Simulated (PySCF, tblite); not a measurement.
# C3H12N2O, a solvent cluster: infrared bands, interaction energy, NMR shifts and electronic excitations, part 2 of 4

tblite 0.8.0 and PySCF 2.14.0. Atoms count from 0, parts from 1. The steps go on from the part before.

## 4. Counterpoise and decomposition: PBE0-D3(BJ)/def2-SVPD

The job: settings as JSON, then the geometry in Å.

```
{"job": {"kind": "inter", "xc": "PBE0", "basis": "def2-SVPD", "disp": "d3bj", "pairs": true}, "charge": 0, "multiplicity": 1, "parts": [{"atoms": "0-3", "charge": 0, "multiplicity": 1}, {"atoms": "4-7", "charge": 0, "multiplicity": 1}, {"atoms": "8-17", "charge": 0, "multiplicity": 1}]}
N      0.058689    -1.576489     1.076530
H     -0.820139    -2.004003     1.327365
H      0.083051    -0.640089     1.451334
H      0.107234    -1.516467     0.061024
N      0.555027    -1.666242    -1.893024
H     -0.212917    -1.888041    -2.508304
H      1.050829    -0.871283    -2.266756
H      1.187150    -2.454961    -1.875579
C      1.815307    -5.642386     0.592455
C      2.301219    -4.328819     0.023680
C      2.719621    -3.301886     1.035650
O      2.323377    -4.118936    -1.163136
H      1.381069    -6.251571    -0.197653
H      2.660429    -6.170770     1.033093
H      1.079007    -5.464256     1.374386
H      3.436246    -2.612160     0.594902
H      3.124645    -3.754655     1.937837
H      1.819104    -2.732439     1.301974
```

Method: PBE0-D3(BJ)/def2-SVPD interaction energy, counterpoise and uncorrected, gas phase.

The program printed:

```text
part 1, own basis, geometry of the cluster
coarse grid: 2928 points
cycle   1  E = -56.4235825628  dE = -9.681e-02  |g| = 3.468e-01  |ddm| = 1.804e+00
cycle   2  E = -56.4023374159  dE =  2.125e-02  |g| = 4.689e-01  |ddm| = 1.077e+00
cycle   3  E = -56.4512643857  dE = -4.893e-02  |g| = 1.493e-02  |ddm| = 5.254e-01
cycle   4  E = -56.4513125569  dE = -4.817e-05  |g| = 2.206e-03  |ddm| = 1.331e-02
cycle   5  E = -56.4513135623  dE = -1.005e-06  |g| = 3.108e-04  |ddm| = 4.772e-03
final grid: 27112 points
cycle   6  E = -56.4533235486  dE = -3.877e-06  |g| = 5.335e-03  |ddm| = 1.239e-02
cycle   7  E = -56.4533185205  dE =  5.028e-06  |g| = 7.250e-03  |ddm| = 1.284e-02
cycle   8  E = -56.4533297682  dE = -1.125e-05  |g| = 7.013e-05  |ddm| = 7.593e-03
cycle   9  E = -56.4533297694  dE = -1.233e-09  |g| = 2.093e-05  |ddm| = 9.175e-05
cycle  10  E = -56.4533297695  dE = -1.165e-10  |g| = 1.404e-06  |ddm| = 2.612e-05
converged SCF energy = -56.4533297695

part 2, own basis, geometry of the cluster
coarse grid: 2928 points
cycle   1  E = -56.4234776200  dE = -9.194e-02  |g| = 3.486e-01  |ddm| = 1.811e+00
cycle   2  E = -56.4022933522  dE =  2.118e-02  |g| = 4.699e-01  |ddm| = 1.085e+00
cycle   3  E = -56.4513789097  dE = -4.909e-02  |g| = 1.475e-02  |ddm| = 5.292e-01
cycle   4  E = -56.4514259101  dE = -4.700e-05  |g| = 2.203e-03  |ddm| = 1.339e-02
cycle   5  E = -56.4514269117  dE = -1.002e-06  |g| = 3.119e-04  |ddm| = 4.831e-03
final grid: 27112 points
cycle   6  E = -56.4533213336  dE = -3.448e-06  |g| = 5.407e-03  |ddm| = 1.174e-02
cycle   7  E = -56.4533162643  dE =  5.069e-06  |g| = 7.307e-03  |ddm| = 1.355e-02
cycle   8  E = -56.4533276788  dE = -1.141e-05  |g| = 6.798e-05  |ddm| = 7.643e-03
cycle   9  E = -56.4533276800  dE = -1.127e-09  |g| = 1.937e-05  |ddm| = 1.440e-04
cycle  10  E = -56.4533276800  dE = -9.730e-11  |g| = 1.134e-06  |ddm| = 1.992e-05
converged SCF energy = -56.4533276800

part 3, own basis, geometry of the cluster
coarse grid: 8064 points
cycle   1  E = -192.6463000682  dE =  3.858e-01  |g| = 7.464e-01  |ddm| = 3.795e+00
cycle   2  E = -192.2889182692  dE =  3.574e-01  |g| = 1.538e+00  |ddm| = 2.000e+00
cycle   3  E = -192.7602921910  dE = -4.714e-01  |g| = 1.447e-01  |ddm| = 1.454e+00
cycle   4  E = -192.7650991710  dE = -4.807e-03  |g| = 4.354e-02  |ddm| = 2.056e-01
cycle   5  E = -192.7655478197  dE = -4.486e-04  |g| = 4.500e-03  |ddm| = 5.132e-02
cycle   6  E = -192.7655513719  dE = -3.552e-06  |g| = 1.496e-03  |ddm| = 6.544e-03
final grid: 77064 points
cycle   7  E = -192.7988923149  dE = -1.976e-06  |g| = 1.222e-02  |ddm| = 5.897e-02
cycle   8  E = -192.7988085455  dE =  8.377e-05  |g| = 2.406e-02  |ddm| = 3.003e-02
cycle   9  E = -192.7989218139  dE = -1.133e-04  |g| = 1.631e-03  |ddm| = 1.967e-02
cycle  10  E = -192.7989224077  dE = -5.938e-07  |g| = 9.617e-05  |ddm| = 1.731e-03
cycle  11  E = -192.7989224101  dE = -2.386e-09  |g| = 2.873e-05  |ddm| = 2.817e-04
cycle  12  E = -192.7989224103  dE = -2.279e-10  |g| = 8.508e-06  |ddm| = 6.216e-05
converged SCF energy = -192.7989224103

part 1, own basis, relaxed alone
coarse grid: 2928 points
cycle   1  E = -56.4232909389  dE = -9.121e-02  |g| = 3.490e-01  |ddm| = 1.813e+00
cycle   2  E = -56.4020968223  dE =  2.119e-02  |g| = 4.703e-01  |ddm| = 1.082e+00
cycle   3  E = -56.4512406330  dE = -4.914e-02  |g| = 1.466e-02  |ddm| = 5.282e-01
cycle   4  E = -56.4512871089  dE = -4.648e-05  |g| = 2.212e-03  |ddm| = 1.336e-02
cycle   5  E = -56.4512881191  dE = -1.010e-06  |g| = 3.134e-04  |ddm| = 4.862e-03
final grid: 27112 points
cycle   6  E = -56.4532832991  dE = -3.551e-06  |g| = 5.345e-03  |ddm| = 1.271e-02
cycle   7  E = -56.4532783565  dE =  4.943e-06  |g| = 7.222e-03  |ddm| = 1.321e-02
cycle   8  E = -56.4532895040  dE = -1.115e-05  |g| = 6.289e-05  |ddm| = 7.555e-03
cycle   9  E = -56.4532895050  dE = -1.003e-09  |g| = 1.903e-05  |ddm| = 1.297e-04
cycle  10  E = -56.4532895051  dE = -9.500e-11  |g| = 1.254e-06  |ddm| = 1.928e-05
converged SCF energy = -56.4532895051

part 2, own basis, relaxed alone: E = -56.4532895051 (as before)

part 3, own basis, relaxed alone
coarse grid: 8064 points
cycle   1  E = -192.6472577802  dE =  3.871e-01  |g| = 7.439e-01  |ddm| = 3.777e+00
cycle   2  E = -192.3031383230  dE =  3.441e-01  |g| = 1.518e+00  |ddm| = 1.976e+00
cycle   3  E = -192.7601781523  dE = -4.570e-01  |g| = 1.435e-01  |ddm| = 1.427e+00
cycle   4  E = -192.7649148169  dE = -4.737e-03  |g| = 4.248e-02  |ddm| = 2.018e-01
cycle   5  E = -192.7653411150  dE = -4.263e-04  |g| = 4.435e-03  |ddm| = 4.995e-02
cycle   6  E = -192.7653445327  dE = -3.418e-06  |g| = 1.555e-03  |ddm| = 6.533e-03
final grid: 77064 points
cycle   7  E = -192.7990174890  dE = -5.509e-06  |g| = 1.159e-02  |ddm| = 6.011e-02
cycle   8  E = -192.7989452871  dE =  7.220e-05  |g| = 2.247e-02  |ddm| = 2.813e-02
cycle   9  E = -192.7990441058  dE = -9.882e-05  |g| = 1.667e-03  |ddm| = 1.840e-02
cycle  10  E = -192.7990447201  dE = -6.142e-07  |g| = 9.634e-05  |ddm| = 1.759e-03
cycle  11  E = -192.7990447224  dE = -2.379e-09  |g| = 2.940e-05  |ddm| = 2.829e-04
cycle  12  E = -192.7990447227  dE = -2.271e-10  |g| = 8.202e-06  |ddm| = 6.520e-05
converged SCF energy = -192.7990447227

cluster
final grid: 131280 points
cycle   1  E = -305.7208269293  dE = -1.845e-02  |g| = 5.087e-02  |ddm| = 2.844e+00
cycle   2  E = -305.7204949298  dE =  3.320e-04  |g| = 7.270e-02  |ddm| = 2.607e-01
cycle   3  E = -305.7215368821  dE = -1.042e-03  |g| = 1.476e-02  |ddm| = 7.045e-02
cycle   4  E = -305.7215730889  dE = -3.621e-05  |g| = 5.844e-03  |ddm| = 2.077e-02
cycle   5  E = -305.7215802743  dE = -7.185e-06  |g| = 1.255e-03  |ddm| = 7.857e-03
cycle   6  E = -305.7215806422  dE = -3.678e-07  |g| = 2.867e-04  |ddm| = 2.526e-03
cycle   7  E = -305.7215806611  dE = -1.898e-08  |g| = 6.876e-05  |ddm| = 5.643e-04
cycle   8  E = -305.7215806621  dE = -9.775e-10  |g| = 2.718e-05  |ddm| = 1.513e-04
converged SCF energy = -305.7215806621

part 1 in the basis of the cluster
final grid: 131280 points
cycle   1  E = -56.4548449541  dE = -1.517e-03  |g| = 3.972e-03  |ddm| = 1.549e+00
cycle   2  E = -56.4548537388  dE = -8.785e-06  |g| = 2.255e-03  |ddm| = 1.073e-01
cycle   3  E = -56.4548544847  dE = -7.459e-07  |g| = 1.475e-03  |ddm| = 7.519e-03
cycle   4  E = -56.4548549598  dE = -4.751e-07  |g| = 1.446e-05  |ddm| = 3.966e-03
cycle   5  E = -56.4548549600  dE = -2.068e-10  |g| = 3.038e-06  |ddm| = 1.660e-04
converged SCF energy = -56.4548549600

part 2 in the basis of the cluster
final grid: 131280 points
cycle   1  E = -56.4548166607  dE = -1.490e-03  |g| = 4.097e-03  |ddm| = 1.602e+00
cycle   2  E = -56.4548257360  dE = -9.075e-06  |g| = 2.467e-03  |ddm| = 1.259e-01
cycle   3  E = -56.4548267018  dE = -9.658e-07  |g| = 1.476e-03  |ddm| = 9.766e-03
cycle   4  E = -56.4548271788  dE = -4.770e-07  |g| = 1.978e-05  |ddm| = 4.862e-03
cycle   5  E = -56.4548271790  dE = -2.419e-10  |g| = 7.625e-06  |ddm| = 2.098e-04
converged SCF energy = -56.4548271790

part 3 in the basis of the cluster
final grid: 131280 points
cycle   1  E = -192.7996358217  dE = -7.164e-04  |g| = 1.720e-03  |ddm| = 1.358e+00
cycle   2  E = -192.7996369152  dE = -1.094e-06  |g| = 7.245e-04  |ddm| = 5.679e-02
cycle   3  E = -192.7996369184  dE = -3.170e-09  |g| = 7.569e-04  |ddm| = 3.179e-03
cycle   4  E = -192.7996370273  dE = -1.089e-07  |g| = 2.193e-04  |ddm| = 8.900e-04
cycle   5  E = -192.7996370368  dE = -9.529e-09  |g| = 2.256e-05  |ddm| = 2.617e-04
cycle   6  E = -192.7996370369  dE = -1.206e-10  |g| = 3.168e-06  |ddm| = 4.063e-05
converged SCF energy = -192.7996370369

parts 1 and 2 in the basis of the cluster
final grid: 131280 points
cycle   1  E = -112.9132092083  dE = -8.419e-03  |g| = 2.430e-02  |ddm| = 2.304e+00
cycle   2  E = -112.9132631115  dE = -5.390e-05  |g| = 2.457e-02  |ddm| = 2.038e-01
cycle   3  E = -112.9133907376  dE = -1.276e-04  |g| = 4.204e-03  |ddm| = 2.613e-02
cycle   4  E = -112.9133946512  dE = -3.914e-06  |g| = 6.008e-04  |ddm| = 8.807e-03
cycle   5  E = -112.9133947609  dE = -1.097e-07  |g| = 1.304e-04  |ddm| = 3.243e-03
cycle   6  E = -112.9133947639  dE = -3.041e-09  |g| = 6.813e-05  |ddm| = 2.154e-04
cycle   7  E = -112.9133947649  dE = -9.769e-10  |g| = 1.284e-05  |ddm| = 7.317e-05
converged SCF energy = -112.9133947649

parts 1 and 3 in the basis of the cluster
final grid: 131280 points
cycle   1  E = -249.2560123422  dE = -6.614e-03  |g| = 3.085e-02  |ddm| = 2.226e+00
cycle   2  E = -249.2558321634  dE =  1.802e-04  |g| = 4.633e-02  |ddm| = 1.810e-01
cycle   3  E = -249.2562607798  dE = -4.286e-04  |g| = 8.625e-03  |ddm| = 4.644e-02
cycle   4  E = -249.2562740162  dE = -1.324e-05  |g| = 3.014e-03  |ddm| = 1.342e-02
cycle   5  E = -249.2562758351  dE = -1.819e-06  |g| = 7.246e-04  |ddm| = 4.465e-03
cycle   6  E = -249.2562759590  dE = -1.239e-07  |g| = 1.596e-04  |ddm| = 1.782e-03
cycle   7  E = -249.2562759648  dE = -5.816e-09  |g| = 3.572e-05  |ddm| = 3.602e-04
cycle   8  E = -249.2562759652  dE = -3.282e-10  |g| = 1.075e-05  |ddm| = 8.207e-05
converged SCF energy = -249.2562759652

parts 2 and 3 in the basis of the cluster
final grid: 131280 points
cycle   1  E = -249.2587349832  dE = -4.710e-03  |g| = 1.791e-02  |ddm| = 2.169e+00
cycle   2  E = -249.2586832437  dE =  5.174e-05  |g| = 2.756e-02  |ddm| = 1.665e-01
cycle   3  E = -249.2588290746  dE = -1.458e-04  |g| = 5.226e-03  |ddm| = 2.639e-02
cycle   4  E = -249.2588341446  dE = -5.070e-06  |g| = 1.268e-03  |ddm| = 9.349e-03
cycle   5  E = -249.2588345289  dE = -3.843e-07  |g| = 4.452e-04  |ddm| = 3.510e-03
cycle   6  E = -249.2588345765  dE = -4.757e-08  |g| = 9.191e-05  |ddm| = 9.874e-04
cycle   7  E = -249.2588345782  dE = -1.725e-09  |g| = 2.985e-05  |ddm| = 1.274e-04
cycle   8  E = -249.2588345784  dE = -2.216e-10  |g| = 5.978e-06  |ddm| = 5.312e-05
converged SCF energy = -249.2588345784

Interaction energy (kcal/mol)
  counterpoise       -9.982
  uncorrected       -12.333
  dispersion part    -2.288
  deformation         0.027
  binding            -9.956

Decomposition of the uncorrected value (kcal/mol)
  electrostatic     -19.881
  Pauli              21.884
  orbital           -12.047
  dispersion         -2.288

Charge of each part in the cluster: -0.001 0.017 -0.015

Pairs (kcal/mol): 1-2 -2.894, 1-3 -2.040, 2-3 -3.546
  two-body sum -8.480, many-body rest -1.502
```

Wall time 2.5 min (1 thread of Arm Neoverse N1, shared host); peak memory 0.64 GiB.

Contacts at this geometry (a selection, picked against the atoms' radii; other short pairs can be missing):

| atoms | distance (Å) | kind (by distance and angle) | angle (°) |
| --- | --- | --- | --- |
| H3···N4 | 2.01 | hydrogen bond | 167 |
| H17···N0 | 2.12 | weak hydrogen bond | 160 |
| H7···O11 | 2.14 | hydrogen bond | 161 |

The decomposition goes in steps from the parts' own densities: electrostatics between them unchanged, then the rise on making their orbitals orthogonal (called Pauli here; it holds the exchange-correlation between the parts too, so it can be small or negative at long range), then orbital relaxation, then the dispersion term. Charges of the parts share the cluster's density out in proportion to the parts' own densities.

The SCF energies in the log hold no dispersion term; the tabulated energies do.

The parts:

| part | SMILES | deformation (kcal/mol) | HOMO alone (eV) | charge in the cluster (e) |
| --- | --- | --- | --- | --- |
| 1 | N | -0.03 | -7.56 | -0.001 |
| 2 | N | -0.02 | -7.56 | 0.017 |
| 3 | CC(C)=O | 0.08 | -7.29 | -0.015 |

A deformation below zero shows that the part was relaxed at another level.

0.23 electrons are displaced on forming the cluster; the change lies nearest to H3, H17 about 13 % each; N0 10 %; O11 9 %; H7 9 %.

## 5. NMR shieldings: PBE0/pcSseg-1

Same as in step 4 but for these lines:

```diff
@@ -1,2 +1,2 @@
-{"job": {"kind": "inter", "xc": "PBE0", "basis": "def2-SVPD", "disp": "d3bj", "pairs": true}, "charge": 0, "multiplicity": 1, "parts": [{"atoms": "0-3", "charge": 0, "multiplicity": 1}, {"atoms": "4-7", "charge": 0, "multiplicity": 1}, {"atoms": "8-17", "charge": 0, "multiplicity": 1}]}
+{"job": {"kind": "nmr", "xc": "PBE0", "basis": "pcSseg-1"}, "charge": 0, "multiplicity": 1, "parts": [{"atoms": "0-3", "charge": 0, "multiplicity": 1}, {"atoms": "4-7", "charge": 0, "multiplicity": 1}, {"atoms": "8-17", "charge": 0, "multiplicity": 1}]}
 N      0.058689    -1.576489     1.076530
```

With the program's defaults for keys left out, this is: GIAO PBE0/pcSseg-1 NMR shielding, non-relativistic, gas phase.

The program printed:

```text
coarse grid: 13912 points
cycle   1  E = -305.6813543668  dE =  2.867e-01  |g| = 9.003e-01  |ddm| = 3.318e+00
cycle   2  E = -305.3651200530  dE =  3.162e-01  |g| = 1.574e+00  |ddm| = 2.188e+00
cycle   3  E = -305.8325389370  dE = -4.674e-01  |g| = 2.560e-01  |ddm| = 1.686e+00
cycle   4  E = -305.8460949186  dE = -1.356e-02  |g| = 4.930e-02  |ddm| = 2.052e-01
cycle   5  E = -305.8465068371  dE = -4.119e-04  |g| = 1.474e-02  |ddm| = 4.245e-02
cycle   6  E = -305.8465532997  dE = -4.646e-05  |g| = 3.760e-03  |ddm| = 1.292e-02
cycle   7  E = -305.8465561177  dE = -2.818e-06  |g| = 6.928e-04  |ddm| = 3.548e-03
final grid: 131280 points
cycle   8  E = -305.8854723699  dE = -1.559e-05  |g| = 1.447e-02  |ddm| = 2.258e-02
cycle   9  E = -305.8853916988  dE =  8.067e-05  |g| = 2.533e-02  |ddm| = 2.649e-02
cycle  10  E = -305.8855117229  dE = -1.200e-04  |g| = 3.179e-03  |ddm| = 1.868e-02
cycle  11  E = -305.8855136198  dE = -1.897e-06  |g| = 1.962e-04  |ddm| = 2.289e-03
cycle  12  E = -305.8855136262  dE = -6.397e-09  |g| = 1.124e-04  |ddm| = 2.673e-04
cycle  13  E = -305.8855136291  dE = -2.878e-09  |g| = 1.676e-05  |ddm| = 8.885e-05
cycle  14  E = -305.8855136292  dE = -7.037e-11  |g| = 3.705e-06  |ddm| = 2.336e-05
converged SCF energy = -305.8855136292

GIAO shielding tensors (ppm)
atom      isotropic    diamagn.    paramagn.     s11        s22        s33       span
  0 N      251.452     318.316     -66.864    224.878    256.301    273.177     48.299
  1 H       31.998      34.646      -2.648     26.484     27.711     41.799     15.315
  2 H       31.936      35.730      -3.794     26.259     27.309     42.239     15.981
  3 H       26.737      34.311      -7.574     16.084     18.704     45.423     29.339
  4 N      255.966     317.973     -62.007    230.287    264.421    273.191     42.904
  5 H       31.764      32.902      -1.138     26.136     26.819     42.337     16.201
  6 H       31.637      34.405      -2.768     26.036     26.931     41.944     15.908
  7 H       29.798      34.481      -4.683     21.106     24.748     43.541     22.434
  8 C      152.680     251.701     -99.021    131.671    135.275    191.094     59.423
  9 C      -30.202     250.283    -280.486   -111.205    -84.263    104.861    216.066
 10 C      151.284     254.422    -103.138    124.403    140.608    188.841     64.438
 11 O     -303.092     406.347    -709.440   -845.814   -389.377    325.914   1171.727
 12 H       29.891      26.217       3.675     26.866     28.230     34.578      7.712
 13 H       29.475      22.499       6.976     26.561     28.607     33.257      6.696
 14 H       29.264      30.146      -0.883     26.793     29.547     31.451      4.658
 15 H       30.018      33.955      -3.937     27.162     28.784     34.107      6.946
 16 H       29.574      30.371      -0.797     26.570     29.984     32.169      5.600
 17 H       24.919      33.749      -8.831     18.487     20.236     36.033     17.546

== part 1 alone, relaxed ==
coarse grid: 2928 points
cycle   1  E = -56.4467311573  dE = -7.677e-02  |g| = 3.745e-01  |ddm| = 1.423e+00
cycle   2  E = -56.4331861972  dE =  1.354e-02  |g| = 4.595e-01  |ddm| = 4.913e-01
cycle   3  E = -56.4767621712  dE = -4.358e-02  |g| = 1.726e-02  |ddm| = 2.692e-01
cycle   4  E = -56.4768158856  dE = -5.371e-05  |g| = 2.259e-03  |ddm| = 1.071e-02
cycle   5  E = -56.4768167886  dE = -9.031e-07  |g| = 1.537e-04  |ddm| = 1.332e-03
final grid: 27112 points
cycle   6  E = -56.4789530358  dE = -4.062e-06  |g| = 5.681e-03  |ddm| = 7.478e-03
cycle   7  E = -56.4789492354  dE =  3.800e-06  |g| = 7.215e-03  |ddm| = 7.057e-03
cycle   8  E = -56.4789595319  dE = -1.030e-05  |g| = 4.915e-05  |ddm| = 3.912e-03
cycle   9  E = -56.4789595325  dE = -6.539e-10  |g| = 1.289e-05  |ddm| = 4.391e-05
converged SCF energy = -56.4789595325

GIAO shielding tensors (ppm)
atom      isotropic    diamagn.    paramagn.     s11        s22        s33       span
  0 N      269.089     312.658     -43.569    227.547    289.839    289.882     62.335
  1 H       31.781      30.917       0.865     25.932     26.717     42.696     16.764
  2 H       31.786      30.924       0.862     25.937     26.718     42.703     16.766
  3 H       31.784      30.921       0.863     25.935     26.718     42.700     16.766

== part 3 alone, relaxed ==
coarse grid: 8064 points
cycle   1  E = -192.7497706077  dE =  4.223e-01  |g| = 7.770e-01  |ddm| = 2.608e+00
cycle   2  E = -192.4121894074  dE =  3.376e-01  |g| = 1.539e+00  |ddm| = 2.360e+00
cycle   3  E = -192.8667654147  dE = -4.546e-01  |g| = 1.553e-01  |ddm| = 1.833e+00
cycle   4  E = -192.8722304940  dE = -5.465e-03  |g| = 4.480e-02  |ddm| = 1.362e-01
cycle   5  E = -192.8726860996  dE = -4.556e-04  |g| = 5.739e-03  |ddm| = 3.414e-02
cycle   6  E = -192.8726917309  dE = -5.631e-06  |g| = 2.173e-03  |ddm| = 4.131e-03
final grid: 77064 points
cycle   7  E = -192.9070451219  dE = -2.561e-06  |g| = 1.302e-02  |ddm| = 1.827e-02
cycle   8  E = -192.9069582808  dE =  8.684e-05  |g| = 2.520e-02  |ddm| = 2.697e-02
cycle   9  E = -192.9070769694  dE = -1.187e-04  |g| = 1.801e-03  |ddm| = 1.907e-02
cycle  10  E = -192.9070776523  dE = -6.829e-07  |g| = 1.246e-04  |ddm| = 1.155e-03
cycle  11  E = -192.9070776560  dE = -3.674e-09  |g| = 3.103e-05  |ddm| = 1.950e-04
cycle  12  E = -192.9070776562  dE = -2.344e-10  |g| = 9.270e-06  |ddm| = 4.944e-05
converged SCF energy = -192.9070776562

GIAO shielding tensors (ppm)
atom      isotropic    diamagn.    paramagn.     s11        s22        s33       span
  0 C      154.286     252.893     -98.607    134.273    137.429    191.155     56.882
  1 C      -20.412     248.109    -268.521   -106.732    -57.212    102.708    209.440
  2 C      154.472     252.890     -98.419    134.656    137.617    191.141     56.485
  3 O     -353.493     399.743    -753.236   -946.236   -431.091    316.848   1263.083
  4 H       29.769      29.814      -0.045     26.717     27.946     34.646      7.929
  5 H       29.570      30.115      -0.545     26.996     28.644     33.071      6.075
  6 H       29.431      30.845      -1.414     26.486     29.764     32.043      5.557
  7 H       29.769      29.820      -0.051     26.705     27.973     34.629      7.924
  8 H       29.435      30.881      -1.445     26.466     29.796     32.045      5.579
  9 H       29.570      30.076      -0.506     27.030     28.556     33.125      6.095
```

Wall time 44 s (1 thread of Arm Neoverse N1, shared host); peak memory 0.7 GiB.

No reference compound was run at this level, so shieldings alone are listed.

| atoms | environment | σ (ppm) |
| --- | --- | --- |
| C9 | carbon bonded to 2 C, O | -30.2 |
| C10 | carbon bonded to C, 3 H | 151.3 |
| C8 | carbon bonded to C, 3 H | 152.7 |
| H17 | hydrogen on a carbon bonded to C | 24.92 |
| H3 | hydrogen on a nitrogen | 26.74 |
| H14 | hydrogen on a carbon bonded to C | 29.26 |
| H13 | hydrogen on a carbon bonded to C | 29.48 |
| H16 | hydrogen on a carbon bonded to C | 29.57 |
| H7 | hydrogen on a nitrogen | 29.80 |
| H12 | hydrogen on a carbon bonded to C | 29.89 |
| H15 | hydrogen on a carbon bonded to C | 30.02 |
| H6 | hydrogen on a nitrogen | 31.64 |
| H5 | hydrogen on a nitrogen | 31.76 |
| H2 | hydrogen on a nitrogen | 31.94 |
| H1 | hydrogen on a nitrogen | 32.00 |
| N0 | nitrogen bonded to 3 H | 251.5 |
| N4 | nitrogen bonded to 3 H | 256.0 |
| O11 | oxygen bonded to C | -303.1 |

Charges from the same density, by scheme (e):

| atoms | Mulliken | IAO | Hirshfeld | ESP fit |
| --- | --- | --- | --- | --- |
| N0 | -0.50 | -0.75 | -0.29 | -0.97 |
| N4 | -0.50 | -0.72 | -0.26 | -0.83 |
| C8 | -0.28 | -0.48 | -0.12 | -0.58 |
| C9 | 0.13 | 0.42 | 0.18 | 0.96 |
| C10 | -0.30 | -0.50 | -0.14 | -0.86 |
| O11 | -0.41 | -0.44 | -0.23 | -0.64 |

Mayer bond orders: C8–C9 1.00, C9–C10 1.02, C9–O11 1.94.

What binding changes (parts relaxed alone, same level, their own basis):

| atom | σ alone (ppm) | σ in the cluster | shift on binding (ppm) |
| --- | --- | --- | --- |
| O11 | -353.49 | -303.09 | -50.40 |
| N0 | 269.09 | 251.45 | +17.64 |
| N4 | 269.09 | 255.97 | +13.12 |
| C9 | -20.41 | -30.20 | +9.79 |
| C10 | 154.47 | 151.28 | +3.19 |
| H3 | 31.78 | 26.74 | +5.05 |
| H17 | 29.57 | 24.92 | +4.65 |
| H7 | 31.78 | 29.80 | +1.99 |
| H15 | 29.77 | 30.02 | -0.25 |

(Continued in part 3 of 4.)
